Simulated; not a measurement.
A nudged elastic band was laid between two geometries of BClFH (4 atoms, charge 0, multiplicity 1).

These are results of RKS PBE0-D4/6-31G* in the program, not measurements.

```json
{
  "movable images": "7",
  "climbing image": "yes",
  "spring": "5.0 eV/Å²",
  "optimiser": "quadratic models (default)",
  "start path": "through a guess of the saddle point",
  "force threshold": "0.05 eV/Å",
  "iteration limit": "60",
  "end points": "relaxed"
}
```

Image 0:

```xyz
4
Properties=species:S:1:pos:R:3
B 0.244 0.000 0.274
H -0.010 0.000 1.437
Cl 1.906 0.000 -0.269
F -0.717 0.000 -0.620
```

Image 8:

```xyz
4
Properties=species:S:1:pos:R:3
B -0.650 0.000 -0.127
H 1.332 0.000 0.545
Cl 2.580 0.000 0.955
F -1.838 0.000 -0.552
```

Q: Which bonds break or form, and what moves?

A: Bonds broken: B1–H2, B1–Cl3. Bonds formed: H2–Cl3. BClFH becomes BF + ClH.

Q: Give the energies along the band, and the barrier.

A: It converged. The highest image is number 3 of 0 to 8, 3.81 eV above the first end and 0.44 eV above the last; the last end lies 3.37 eV above the first. Neighbouring images differ by up to 2.1 eV, so the band resolves the path poorly. A vibrational analysis at the climbing image gives one clearly imaginary mode, 813i cm⁻¹: a first-order saddle point. The orbitals stay closed-shell, which can raise the energy where a bond breaks towards radicals; this wasn't checked here.

```
image  path coordinate (Å)  energy (eV)  B1–H2 (Å)  B1–Cl3 (Å)  H2–Cl3 (Å)
    0                 0.00         0.00       1.19        1.75        2.57
    1                 0.43         0.80       1.16        1.86        2.19
    2                 0.86         2.94       1.16        2.23        1.93
    3                 1.28         3.81       1.30        2.57        1.66
    4                 1.64         3.62       1.62        2.81        1.40
    5                 2.00         3.49       1.88        3.09        1.33
    6                 2.36         3.43       1.98        3.25        1.32
    7                 2.72         3.39       2.05        3.35        1.32
    8                 3.08         3.37       2.09        3.41        1.31
```

Q: What is the geometry of the highest image?

A: 
```xyz
4
Properties=species:S:1:pos:R:3
B -0.427 0.000 0.353
H 0.685 0.000 1.025
Cl 2.140 0.000 0.225
F -0.974 0.000 -0.781
```

Run time: 100 s on 1 thread of Arm Neoverse V1 (shared host), peak memory 0.096 GiB.
